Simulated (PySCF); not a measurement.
# NH3: NMR shifts at several levels of theory

How much do the NMR shifts of NH3 (`N`) depend on the level of theory, and what does each level cost?

The runs use PySCF 2.14.0, with density-fitted response routines of our own; the level of theory stands in each step. All values are computed, except where a source is named. Atoms are numbered from 0 throughout.

## Step 1: The molecule as given

4 atoms, charge 0, multiplicity 1; geometry from: GFN2-xTB.

Bonds of the start (Å): N0–H1 1.01, N0–H2 1.01, N0–H3 1.01.

## Step 2: Nuclear shieldings: X3LYP/def2-SVP

The job: settings as JSON, then the geometry in Å.

```
{"job": {"kind": "nmr", "xc": "X3LYP", "basis": "def2-SVP", "pop": false}, "charge": 0, "multiplicity": 1}
N      0.005567     0.002694     0.269341
H      0.924501    -0.196064    -0.106804
H     -0.630350    -0.700539    -0.086466
H     -0.289484     0.898682    -0.098925
```

Level: GIAO X3LYP/def2-SVP NMR shielding, non-relativistic, gas phase.

Run with:

```console
OMP_NUM_THREADS=1 python probes_run.py task.json out
```

One launch serves the whole session: the jobs run in the order shown.

The program printed:

```text
coarse grid: 2928 points
cycle   1  E = -56.4417895977  dE = -7.139e-02  |g| = 3.960e-01  |ddm| = 1.620e+00
cycle   2  E = -56.4194683827  dE =  2.232e-02  |g| = 5.099e-01  |ddm| = 6.755e-01
cycle   3  E = -56.4763852268  dE = -5.692e-02  |g| = 1.807e-02  |ddm| = 3.971e-01
cycle   4  E = -56.4764541893  dE = -6.896e-05  |g| = 2.114e-03  |ddm| = 1.678e-02
cycle   5  E = -56.4764550661  dE = -8.767e-07  |g| = 2.510e-04  |ddm| = 1.817e-03
final grid: 27112 points
cycle   6  E = -56.4800597878  dE = -5.345e-06  |g| = 3.732e-03  |ddm| = 7.146e-03
cycle   7  E = -56.4800575311  dE =  2.257e-06  |g| = 4.976e-03  |ddm| = 6.287e-03
cycle   8  E = -56.4800627765  dE = -5.245e-06  |g| = 2.570e-05  |ddm| = 3.594e-03
cycle   9  E = -56.4800627767  dE = -1.854e-10  |g| = 7.261e-06  |ddm| = 3.013e-05
converged SCF energy = -56.4800627767

GIAO shielding tensors (ppm)
atom      isotropic    diamagn.    paramagn.     s11        s22        s33       span
  0 N      270.626     305.883     -35.257    236.175    287.841    287.862     51.688
  1 H       32.064      30.661       1.404     26.402     27.488     42.303     15.902
  2 H       32.061      30.661       1.401     26.400     27.485     42.299     15.898
  3 H       32.062      30.660       1.402     26.401     27.485     42.300     15.899
```

It took 0.5 s on 1 thread, shared host.

Shifts follow as δ = σ(reference) − σ, with reference shieldings (ppm) from runs at the same level and on the same kind of geometry: 1H TMS 31.86, 15N NH3 270.6. The references are single molecules in the gas phase, so shifts against H2O, NH3, PH3, H3PO4 or CFCl3 are not on the usual liquid scales and can be off by tens of ppm. This molecule is itself the reference for 15N, where its shift is zero by definition. Atoms listed in one row are averaged.

```
     atoms             environment  σ (ppm)  δ (ppm)
H1, H2, H3  hydrogen on a nitrogen    32.06    -0.20
        N0  nitrogen bonded to 3 H    270.6      0.0
```

## Step 3: Nuclear shieldings: PW91/def2-SVP

The job: settings as JSON, then the geometry in Å.

```
{"job": {"kind": "nmr", "xc": "PW91", "basis": "def2-SVP", "pop": false}, "charge": 0, "multiplicity": 1}
N      0.005567     0.002694     0.269341
H      0.924501    -0.196064    -0.106804
H     -0.630350    -0.700539    -0.086466
H     -0.289484     0.898682    -0.098925
```

Level: GIAO PW91/def2-SVP NMR shielding, non-relativistic, gas phase.

The program printed:

```text
coarse grid: 2928 points
cycle   1  E = -56.4257227035  dE = -4.249e-02  |g| = 4.776e-01  |ddm| = 1.639e+00
cycle   2  E = -56.3322028275  dE =  9.352e-02  |g| = 7.925e-01  |ddm| = 1.081e+00
cycle   3  E = -56.4765018850  dE = -1.443e-01  |g| = 2.517e-02  |ddm| = 7.522e-01
cycle   4  E = -56.4766505546  dE = -1.487e-04  |g| = 3.919e-03  |ddm| = 3.423e-02
cycle   5  E = -56.4766536155  dE = -3.061e-06  |g| = 5.452e-04  |ddm| = 3.649e-03
final grid: 27112 points
cycle   6  E = -56.4798942353  dE = -6.353e-06  |g| = 6.305e-03  |ddm| = 9.516e-03
cycle   7  E = -56.4798784796  dE =  1.576e-05  |g| = 1.064e-02  |ddm| = 1.276e-02
cycle   8  E = -56.4799027407  dE = -2.426e-05  |g| = 6.835e-05  |ddm| = 8.153e-03
cycle   9  E = -56.4799027418  dE = -1.056e-09  |g| = 1.131e-05  |ddm| = 8.154e-05
cycle  10  E = -56.4799027418  dE = -2.971e-11  |g| = 8.745e-07  |ddm| = 1.299e-05
converged SCF energy = -56.4799027418

GIAO shielding tensors (ppm)
atom      isotropic    diamagn.    paramagn.     s11        s22        s33       span
  0 N      269.927     305.841     -35.914    234.989    287.386    287.407     52.418
  1 H       32.113      30.647       1.466     26.526     27.617     42.198     15.672
  2 H       32.111      30.648       1.463     26.525     27.614     42.193     15.669
  3 H       32.111      30.647       1.465     26.525     27.614     42.195     15.669
```

Wall time 0.3 s (1 thread, shared host).

Key values: δ N0 0.0, H1 -0.42 ppm (means over like atoms).

## Step 4: Nuclear shieldings: HF/def2-TZVP

The job: settings as JSON, then the geometry in Å.

```
{"job": {"kind": "nmr", "xc": "HF", "basis": "def2-TZVP", "pop": false}, "charge": 0, "multiplicity": 1}
N      0.005567     0.002694     0.269341
H      0.924501    -0.196064    -0.106804
H     -0.630350    -0.700539    -0.086466
H     -0.289484     0.898682    -0.098925
```

Method: GIAO HF/def2-TZVP NMR shielding, non-relativistic, gas phase.

The program printed:

```text
final grid: 27112 points
cycle   1  E = -56.2048999069  dE = -1.541e-01  |g| = 2.318e-01  |ddm| = 1.085e+00
cycle   2  E = -56.2169288987  dE = -1.203e-02  |g| = 7.753e-02  |ddm| = 1.570e-01
cycle   3  E = -56.2181260416  dE = -1.197e-03  |g| = 2.402e-02  |ddm| = 4.413e-02
cycle   4  E = -56.2182811064  dE = -1.551e-04  |g| = 5.128e-03  |ddm| = 1.653e-02
cycle   5  E = -56.2182943452  dE = -1.324e-05  |g| = 1.070e-03  |ddm| = 6.629e-03
cycle   6  E = -56.2182954221  dE = -1.077e-06  |g| = 3.047e-04  |ddm| = 2.458e-03
cycle   7  E = -56.2182955227  dE = -1.006e-07  |g| = 4.497e-05  |ddm| = 9.916e-04
cycle   8  E = -56.2182955242  dE = -1.524e-09  |g| = 3.650e-06  |ddm| = 1.629e-04
cycle   9  E = -56.2182955243  dE = -6.750e-12  |g| = 4.031e-07  |ddm| = 1.315e-05
converged SCF energy = -56.2182955243

GIAO shielding tensors (ppm)
atom      isotropic    diamagn.    paramagn.     s11        s22        s33       span
  0 N      265.138     314.802     -49.663    235.755    279.819    279.840     44.085
  1 H       32.031      30.598       1.433     26.244     27.256     42.592     16.349
  2 H       32.027      30.596       1.430     26.241     27.252     42.587     16.346
  3 H       32.028      30.596       1.432     26.242     27.253     42.589     16.347
```

Wall time 0.1 s (1 thread, shared host).

In short: δ N0 0.0, H1 0.37 ppm (means over like atoms).

## Step 5: Shielding tensors: LDA/def2-TZVP

The job: settings as JSON, then the geometry in Å.

```
{"job": {"kind": "nmr", "xc": "LDA", "basis": "def2-TZVP", "pop": false}, "charge": 0, "multiplicity": 1}
N      0.005567     0.002694     0.269341
H      0.924501    -0.196064    -0.106804
H     -0.630350    -0.700539    -0.086466
H     -0.289484     0.898682    -0.098925
```

Method: GIAO LDA/def2-TZVP NMR shielding, non-relativistic, gas phase.

The program printed:

```text
coarse grid: 2928 points
cycle   1  E = -56.0503867173  dE = -5.443e-02  |g| = 4.995e-01  |ddm| = 1.105e+00
cycle   2  E = -55.9147113095  dE =  1.357e-01  |g| = 9.300e-01  |ddm| = 8.434e-01
cycle   3  E = -56.1046421205  dE = -1.899e-01  |g| = 2.196e-02  |ddm| = 5.843e-01
cycle   4  E = -56.1047394666  dE = -9.735e-05  |g| = 7.004e-03  |ddm| = 2.384e-02
cycle   5  E = -56.1047497161  dE = -1.025e-05  |g| = 4.872e-04  |ddm| = 6.146e-03
cycle   6  E = -56.1047497683  dE = -5.212e-08  |g| = 2.217e-05  |ddm| = 3.053e-04
final grid: 27112 points
cycle   7  E = -56.1006452246  dE = -1.135e-05  |g| = 5.028e-03  |ddm| = 9.258e-03
cycle   8  E = -56.1006333714  dE =  1.185e-05  |g| = 9.226e-03  |ddm| = 7.146e-03
cycle   9  E = -56.1006501769  dE = -1.681e-05  |g| = 2.692e-04  |ddm| = 4.737e-03
cycle  10  E = -56.1006501911  dE = -1.428e-08  |g| = 2.105e-05  |ddm| = 2.068e-04
cycle  11  E = -56.1006501913  dE = -1.090e-10  |g| = 1.950e-06  |ddm| = 2.548e-05
converged SCF energy = -56.1006501913

GIAO shielding tensors (ppm)
atom      isotropic    diamagn.    paramagn.     s11        s22        s33       span
  0 N      271.724     313.991     -42.267    234.828    290.163    290.180     55.351
  1 H       31.905      30.380       1.524     26.328     27.022     42.364     16.036
  2 H       31.902      30.379       1.522     26.327     27.019     42.360     16.033
  3 H       31.903      30.379       1.523     26.327     27.019     42.361     16.034
```

It took 0.4 s on 1 thread, shared host.

In short: δ N0 0.0, H1 -0.44 ppm (means over like atoms).

## Step 6: Nuclear shieldings: PBE/def2-TZVP

The job: settings as JSON, then the geometry in Å.

```
{"job": {"kind": "nmr", "xc": "PBE", "basis": "def2-TZVP", "pop": false}, "charge": 0, "multiplicity": 1}
N      0.005567     0.002694     0.269341
H      0.924501    -0.196064    -0.106804
H     -0.630350    -0.700539    -0.086466
H     -0.289484     0.898682    -0.098925
```

With the program's defaults for keys left out, this is: GIAO PBE/def2-TZVP NMR shielding, non-relativistic, gas phase.

The program printed:

```text
coarse grid: 2928 points
cycle   1  E = -56.4624493795  dE = -5.268e-02  |g| = 4.874e-01  |ddm| = 1.101e+00
cycle   2  E = -56.3387896622  dE =  1.237e-01  |g| = 8.885e-01  |ddm| = 8.567e-01
cycle   3  E = -56.5141958415  dE = -1.754e-01  |g| = 2.040e-02  |ddm| = 5.992e-01
cycle   4  E = -56.5142818975  dE = -8.606e-05  |g| = 6.063e-03  |ddm| = 2.305e-02
cycle   5  E = -56.5142895710  dE = -7.673e-06  |g| = 3.525e-04  |ddm| = 5.133e-03
final grid: 27112 points
cycle   6  E = -56.5078472509  dE = -9.539e-06  |g| = 9.750e-03  |ddm| = 1.376e-02
cycle   7  E = -56.5078053366  dE =  4.191e-05  |g| = 1.734e-02  |ddm| = 1.409e-02
cycle   8  E = -56.5078656699  dE = -6.033e-05  |g| = 3.731e-04  |ddm| = 9.286e-03
cycle   9  E = -56.5078656985  dE = -2.852e-08  |g| = 5.210e-05  |ddm| = 2.799e-04
cycle  10  E = -56.5078656991  dE = -5.972e-10  |g| = 1.543e-06  |ddm| = 4.933e-05
converged SCF energy = -56.5078656991

GIAO shielding tensors (ppm)
atom      isotropic    diamagn.    paramagn.     s11        s22        s33       span
  0 N      267.874     314.192     -46.318    231.555    286.025    286.043     54.488
  1 H       32.284      30.646       1.638     26.835     27.701     42.316     15.481
  2 H       32.281      30.645       1.636     26.833     27.698     42.311     15.478
  3 H       32.282      30.645       1.637     26.834     27.698     42.313     15.479
```

It took 0.6 s on 1 thread, shared host.

This run: δ N0 0.0, H1 -0.40 ppm (means over like atoms).

## Step 7: Nuclear shieldings: BLYP/def2-TZVP

The job: settings as JSON, then the geometry in Å.

```
{"job": {"kind": "nmr", "xc": "BLYP", "basis": "def2-TZVP", "pop": false}, "charge": 0, "multiplicity": 1}
N      0.005567     0.002694     0.269341
H      0.924501    -0.196064    -0.106804
H     -0.630350    -0.700539    -0.086466
H     -0.289484     0.898682    -0.098925
```

Method: GIAO BLYP/def2-TZVP NMR shielding, non-relativistic, gas phase.

The program printed:

```text
coarse grid: 2928 points
cycle   1  E = -56.5072229105  dE = -4.590e-02  |g| = 5.112e-01  |ddm| = 1.114e+00
cycle   2  E = -56.3578607607  dE =  1.494e-01  |g| = 9.585e-01  |ddm| = 9.445e-01
cycle   3  E = -56.5635258133  dE = -2.057e-01  |g| = 2.306e-02  |ddm| = 6.898e-01
cycle   4  E = -56.5636450466  dE = -1.192e-04  |g| = 6.601e-03  |ddm| = 2.789e-02
cycle   5  E = -56.5636542507  dE = -9.204e-06  |g| = 4.818e-04  |ddm| = 5.644e-03
final grid: 27112 points
cycle   6  E = -56.5581913288  dE = -1.092e-05  |g| = 6.944e-03  |ddm| = 1.152e-02
cycle   7  E = -56.5581681311  dE =  2.320e-05  |g| = 1.276e-02  |ddm| = 1.040e-02
cycle   8  E = -56.5582006373  dE = -3.251e-05  |g| = 3.077e-04  |ddm| = 6.945e-03
cycle   9  E = -56.5582006567  dE = -1.944e-08  |g| = 3.940e-05  |ddm| = 2.324e-04
cycle  10  E = -56.5582006571  dE = -3.485e-10  |g| = 2.466e-06  |ddm| = 4.180e-05
converged SCF energy = -56.5582006571

GIAO shielding tensors (ppm)
atom      isotropic    diamagn.    paramagn.     s11        s22        s33       span
  0 N      264.745     313.071     -48.326    227.318    283.449    283.469     56.150
  1 H       32.409      30.741       1.668     27.062     27.971     42.194     15.131
  2 H       32.406      30.740       1.666     27.061     27.968     42.189     15.128
  3 H       32.407      30.740       1.667     27.061     27.969     42.190     15.129
```

It took 0.6 s on 1 thread, shared host.

In short: δ N0 0.0, H1 -0.32 ppm (means over like atoms).

(Continued in part 2 of 2.)
